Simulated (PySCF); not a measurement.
CH$_{5}$Si, charge -1, singlet, at the geometry of the source list (in this run its highest filled SCF level lies above zero, so its values depend strongly on the basis, on diffuse functions most of all). Base run: PBE/cc-pVDZ (PySCF).

Here is a job for PySCF.
```python
from pyscf import gto, scf, dft, solvent

mol = gto.Mole()
mol.atom = '''
    C     0.000000    0.198748   -0.787253
    Si    0.000000    0.198748    1.092916
    H     0.000000   -0.821014   -1.179150
    H    -0.883140    0.708629   -1.179150
    H     0.883140    0.708629   -1.179150
    H    -1.204844   -0.496869    1.615895
    H     1.204844   -0.496869    1.615895
'''
mol.basis = 'cc-pvdz'
mol.charge = -1
mol.spin = 0
mol.verbose = 4
mol.build()

mf = dft.RKS(mol)
mf.xc = 'pbe'
mf.kernel()
mf.analyze()
```

Each row names what was changed in the base input (with any setting that the change needs).

| change | ΔE vs base (kcal/mol) | HOMO-LUMO gap (eV) |
|---|---|---|
| base | 0.000 | 2.87 |
| model = IEF-PCM; solvent = n-hexane; lebedev_order = 41 | -28.38 | 3.22 |
| model = IEF-PCM; solvent = n-hexane; vdw_scale = 1.0 | -29.68 | 3.39 |
| model = IEF-PCM; solvent = toluene | -35.22 | 3.31 |
| model = C-PCM; solvent = n-hexane | -28.86 | 3.27 |
| model = IEF-PCM; solvent = n-hexane; r_probe = 0.5 | -24.72 | 3.06 |
| model = IEF-PCM; solvent = n-hexane | -28.38 | 3.22 |
| model = IEF-PCM; solvent = n-hexane; vdw_scale = 1.1 | -29.44 | 3.30 |
| model = IEF-PCM; solvent = methanol | … | 3.69 |
| model = IEF-PCM; solvent = n-hexane; lebedev_order = 11 | -27.91 | 3.22 |
| model = ddCOSMO; solvent = n-hexane | -28.98 | 3.33 |
| model = IEF-PCM; solvent = acetonitrile | -60.44 | 3.69 |

### Question
Some entries are withheld; supply them.

### Answer

- model = IEF-PCM; solvent = methanol, ΔE vs base (kcal/mol): -60.26

The base is the gas phase, so ΔE is the electrostatic part of solvation at a fixed geometry, without cavity and dispersion terms.

The gas-phase anion may not be bound at this level, which the solvent then changes.
